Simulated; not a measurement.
System: C$_{4}$H$_{5}$, charge 0, doublet. C4H5 (SMILES C([C]=C)=C, doublet).
B3LYP-D3(BJ)/def2-TZVP minimum from the program:
```xyz
9

C      0.8696     1.6652    -0.1227
C      0.1066     0.6301     0.0387
C     -0.6871    -0.4439     0.2069
C     -0.3428    -1.7568    -0.0904
H      1.5364     2.0155     0.6625
H      0.8806     2.2317    -1.0515
H     -1.6792    -0.2534     0.6105
H      0.6296    -2.0016    -0.4934
H     -1.0451    -2.5599     0.0769
```
Charge 0, spin multiplicity 2.

Total energies in cc-pVDZ, 21 correlated electrons, 4 frozen orbitals. UHF or UKS for unpaired electrons; spin-orbit terms are left out. Cores are frozen in correlated methods. No relativity. The UHF reference of C4H5 (C=[C]C=C, doublet) is spin-contaminated (<S^2> up to 0.30 over the pure value in the sets run).

| method | program | energy (Eh) | minus CCSDT(Q) (mEh) |
|---|---|---|---|
| HF | unnamed code | -154.30673 | 564.16 |
| MP2 | unnamed code | -154.78729 | 83.60 |
| CCSD | unnamed code | -154.84723 | 23.66 |
| CCSD(T) | unnamed code | -154.86730 | 3.59 |
| CCSDT(Q) | unnamed code | -154.87089 | 0.00 |

Rough core times of the program's runs on a shared machine: CCSD(T) under 20 s, CCSDT(Q) 20 min.
